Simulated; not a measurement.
The input, for the program:

```yaml
crystal:
  periodic: [false, false, false]
  atoms:
    - {symbol: Ge, position_ang: [0.000000, 0.000000, 0.000000]}
    - {symbol: P, position_ang: [0.000000, 0.000000, 2.427700]}
basis:
  gaussian: {orbitals: STO-3G}
magnetization: {spin_polarized: false, initial_magnetization: 5}
correlation: {method: fic_nevpt4_sd, electrons: all, active_space: {window: {electrons: 7, orbitals: 6}, states: [{multiplicity: 6, weights: [1, 1]}]}}
accuracy: high
scf: {lower_state_search: full}
```

```sh
$ dft run in.yaml --threads 1 --pin off --events-out ev --progress --plain --max-ram 2393MiB
```

Output:

```
362 factors; integrals over basis functions are off by at most 4.9e-9 eV
mean field evaluation 1: about -64994.5844 eV, gradient 5.1e0 eV
mean field evaluation 2: about -64994.6182 eV, gradient 5.1e0 eV
mean field evaluation 4: about -64995.0326 eV, gradient 3.3e-1 eV
mean field evaluation 8: about -64995.0417 eV, gradient 7.4e-3 eV
mean field evaluation 16: about -64980.9274 eV, gradient 2.4e1 eV
mean field evaluation 32: about -64980.8966 eV, gradient 2.8e1 eV
mean field evaluation 64: about -64995.0075 eV, gradient 4.1e-3 eV
mean field evaluation 96: about -64995.0417 eV, gradient 1.9e-8 eV
mean field -64995.04166864 eV, -2388.5237261009 hartree, gradient 8.9e-8 eV, S^2 8.750000; 5 other end points of the search recorded, 0 dependent functions left out
reference -64995.04166864 eV, -2388.5237261009 hartree; 26, 21 occupied and 1, 6 virtual orbitals, 362 factors
state -64995.02895433 eV, -2388.5232588586 hartree
state -64990.01579095 eV, -2388.3390285027 hartree
state -64995.02895433 eV, -2388.5232588586 hartree; corrected -64995.73031698 eV, -2388.5490334607 hartree
state -64990.01579095 eV, -2388.3390285027 hartree; corrected -64991.66303550 eV, -2388.3995636234 hartree
Total energy: -64993.69667624 eV, -2388.4742985420 hartree
```

Natural occupations, averaged over the states: 1.5000 1.5000 1.0000 1.0000 1.0000 1.0000.

The total printed last is the weighted mean of the 2 states, 2.034 eV above the lowest of them, and is no single state's energy. Before any correction even the lowest state lies above the reference determinant, by 0.01 eV, so the averaged orbitals or the space serve it badly.

Ran on 1 thread of AMD EPYC 7R43, shared host: 1.6 s wall, 0.22 GiB peak host memory.
